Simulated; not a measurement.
# C3HNO: the cost of one run

Program: an electronic-structure code. Level of theory: the levels named in each step. These are calculated values, not measurements.

## (1) Starting point

Bond lengths: N1–C2 1.145 Å, C2–C3 1.405 Å, C3–C4 1.304 Å, C4–O5 1.154 Å, C3–H6 1.078 Å. Angles: N1–C2–C3 178.4°, C2–C3–C4 121.6°, C2–C3–H6 117.1°, C4–C3–H6 121.3°, C3–C4–O5 179.6°.

Structure file:

```xyz
6

N     2.2815   -0.3788    0.0525
C     1.2452    0.1034    0.1228
C    -0.0092    0.7291    0.2220
C    -1.1139    0.0938   -0.0537
O    -2.0877   -0.4746   -0.2984
H    -0.0202    1.7599    0.5377
```

## (2) A rough first relaxation, PBE-D4/def2-SVP

The input, input.yaml:

```yaml
crystal:
  periodic: [false, false, false]
  atoms:
    - { symbol: "N", position_ang: [2.28149, -0.37882, 0.05254] }
    - { symbol: C, position_ang: [1.24517, 0.10343, 0.12279] }
    - { symbol: C, position_ang: [-0.00923, 0.72908, 0.22195] }
    - { symbol: C, position_ang: [-1.11387, 0.09381, -0.05371] }
    - { symbol: O, position_ang: [-2.08769, -0.47463, -0.29835] }
    - { symbol: H, position_ang: [-0.02023, 1.75992, 0.5377] }
basis:
  gaussian: { orbitals: def2-SVP }
hamiltonian:
  xc: pbe
  dispersion: d4
relax:
  f_tol: 0.03
  max_steps: 200
```

The run is started by

```
$ dft run input.yaml --threads 2 --pin off --max-ram 5120MiB --backend cpu --events-out ev --progress --plain --runs-dir out
```

Q: Estimate wall time and peak memory on 2 threads of Arm Neoverse N1, shared host.

About 10 s, with a peak of 0.14 GiB.
